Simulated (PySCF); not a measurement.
**Building multiplets from coupling constants**

Numbering as in the mapped SMILES `[F:1]/[CH:2]=[CH:3]/[CH:4]([F:5])[F:6]`. Each H is labelled by its parent atom.

Computational details: geometry from PBE0-D3(BJ)/def2-SVP, B3LYP/pcJ-1 coupling constants, NMR shieldings at PBE/pcSseg-2/GIAO, in PySCF 2.14 (non-relativistic Hamiltonian, one conformer, no solvent model, averaged over atoms made equivalent by symmetry, fast rotation or ring inversion).

Shifts are taken against calculated references (same method and geometry level): $^{19}$F against CFCl3; $^{1}$H against TMS.

Spectrometer: 800 MHz for $^{1}$H. First-order analysis; couplings under 1 Hz (under 4 Hz in carbon signals) are ignored, and nearly equal couplings are merged; the smaller ones broaden or split the lines further.

(1) What pattern does F5/F6 show ($^{19}$F)?

(2) What pattern does H(C4) show ($^{1}$H)?

(3) What pattern does H(C3) show ($^{1}$H)?

(4) What pattern does F1 show ($^{19}$F)?

Answers

(1) A doublet of doublets of doublets at δ -148.0: 64.0 Hz to H(C4) (1 × $^{1}$H, 2 bonds away), 13.2 Hz to H(C3) (1 × $^{1}$H, 3 bonds away), 2.5 Hz to H(C2) (1 × $^{1}$H, 4 bonds away). Lines in Hz from the centre (relative intensity): +39.9 (1), +37.4 (1), +26.6 (1), +24.1 (1), -24.1 (1), -26.6 (1), -37.4 (1), -39.9 (1). The outer lines are 79.7 Hz apart, the sum of the couplings kept, or 0.106 ppm at this field.

(2) A triplet of doublets of triplets at δ 6.62: 64.0 Hz to F5/F6 (2 × $^{19}$F, 2 bonds away), 6.8 Hz to F1 (1 × $^{19}$F, 4 bonds away), 2.1 Hz to H(C2) and H(C3) (2 × $^{1}$H, 3 or 4 bonds away). Lines in Hz from the centre (relative intensity): +69.5 (1), +67.4 (2), +65.3 (1), +62.7 (1), +60.6 (2), +58.5 (1), +5.5 (2), +3.4 (4), +1.3 (2), -1.3 (2), -3.4 (4), -5.5 (2), -58.5 (1), -60.6 (2), -62.7 (1), -65.3 (1), -67.4 (2), -69.5 (1). The outer lines are 139.0 Hz apart, the sum of the couplings kept, or 0.174 ppm at this field.

(3) A quartet of doublets of doublets at δ 5.50: 13.3 Hz to F1 and F5/F6 (3 × $^{19}$F, 3 bonds away), 12.5 Hz to H(C2) (1 × $^{1}$H, 3 bonds away), 2.0 Hz to H(C4) (1 × $^{1}$H, 3 bonds away). Lines in Hz from the centre (relative intensity): +27.2 (1), +25.2 (1), +14.7 (1), +13.9 (3), +12.7 (1), +11.9 (3), +1.4 (3), +0.6 (3), -0.6 (3), -1.4 (3), -11.9 (3), -12.7 (1), -13.9 (3), -14.7 (1), -25.2 (1), -27.2 (1). The outer lines are 54.4 Hz apart, the sum of the couplings kept, or 0.068 ppm at this field.

(4) A doublet of doublets of doublets at δ -128.7: 86.4 Hz to H(C2) (1 × $^{1}$H, 2 bonds away), 13.5 Hz to H(C3) (1 × $^{1}$H, 3 bonds away), 6.8 Hz to H(C4) (1 × $^{1}$H, 4 bonds away). Lines in Hz from the centre (relative intensity): +53.4 (1), +46.5 (1), +39.9 (1), +33.0 (1), -33.0 (1), -39.9 (1), -46.5 (1), -53.4 (1). The outer lines are 106.7 Hz apart, the sum of the couplings kept, or 0.142 ppm at this field.

Unscaled 3J(H,H) at this level run about 10 % above measured values. Couplings across =CH–CH2 type bonds come from one rotamer and its mirror image, and can be 1–2 Hz further off. 3J across rotatable bonds or in flexible rings reflects this conformer alone.

Wall time of the runs with 9 atoms in the input: B3LYP/pcJ-1 indirect spin-spin coupling, 34 s; PBE/pcSseg-2 NMR shielding, 36 s. They ran on one thread of Arm Neoverse V1. This isn't a like-for-like benchmark. The hosts were shared with other jobs, which can slow a run.
